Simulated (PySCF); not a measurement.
Isomers of C6H6N2O2, mass 138.043 u with the commonest isotopes. Method: PySCF 2.14.0, PBE0-D3(BJ)/def2-SVP geometry optimisation, gas phase. One conformer each, none proved a minimum here; rigid rotors.

Question: Order these by dipole moment, smallest first.
A. `[CH3:1][O:2][C:3](=[O:4])[c:5]1[cH:6][cH:7][n:8][n:9][cH:10]1` with C1–O2–C3–O4 0°, O2–C3–C5–C6 0°
B. nitroaniline (`c1c(ccc(c1)N)[N+](=O)[O-]`)
C. `[CH3:1][O:2][C@H:3]([C:4]#[N:5])[c:6]1[cH:7][n:8][o:9][cH:10]1` with C1–O2–C3–C4 -65°, O2–C3–C6–C7 63°

Answer: C (4.16 D), A (5.17 D), B (7.37 D).

Question: Order these by out-of-plane moment Σ m c² = (Ia + Ib − Ic)/2, smallest first.
A. nitroaniline, `NC1=CC=C([N+](=O)[O-])C=C1`
B. `[CH3:1][O:2][C@H:3]([C:4]#[N:5])[c:6]1[cH:7][n:8][o:9][cH:10]1` with C1–O2–C3–C4 -65°, O2–C3–C6–C7 63°
C. `[CH3:1][O:2][C:3](=[O:4])[c:5]1[cH:6][cH:7][n:8][n:9][cH:10]1` with C1–O2–C3–O4 0°, O2–C3–C5–C6 0°

Answer: A (0.04 u·Å²), C (1.61 u·Å²), B (56.47 u·Å²).

Question: Order these by rotational constant A, smallest first.
A. `[CH3:1][O:2][C:3](=[O:4])[c:5]1[cH:6][cH:7][n:8][n:9][cH:10]1` with C1–O2–C3–O4 0°, O2–C3–C5–C6 0°
B. `NC1=CC=C([N+](=O)[O-])C=C1` (nitroaniline)
C. `[CH3:1][O:2][C@H:3]([C:4]#[N:5])[c:6]1[cH:7][n:8][o:9][cH:10]1` with C1–O2–C3–C4 -65°, O2–C3–C6–C7 63°

Answer: C (2561 MHz), A (3741 MHz), B (3955 MHz).

| SMILES | point group | Ia (u·Å²) | Ib (u·Å²) | Ic (u·Å²) | κ | μa (D) | μb (D) | μc (D) |
| --- | --- | --- | --- | --- | --- | --- | --- | --- |
| COC(=O)c1ccnnc1 | near Cs | 135.08 | 599.52 | 731.39 | -0.90 | 3.93 | 3.36 | 0.00 |
| Nc1ccc([N+](=O)[O-])cc1 | near C2v | 127.78 | 611.05 | 738.74 | -0.91 | 7.36 | 0.00 | 0.45 |
| CO[C@H](C#N)c1cnoc1 | C1 | 197.35 | 581.93 | 666.34 | -0.88 | 1.83 | 3.03 | 2.19 |

Time and hardware: 3 timed runs behind this (PBE0-D3(BJ)/def2-SVP geometry optimisation; inputs of 16 atoms) took 2.2 to 4.4 min of wall time each, on one thread of Arm Neoverse V1 (where recorded). Some hosts were shared, so the times are rough.
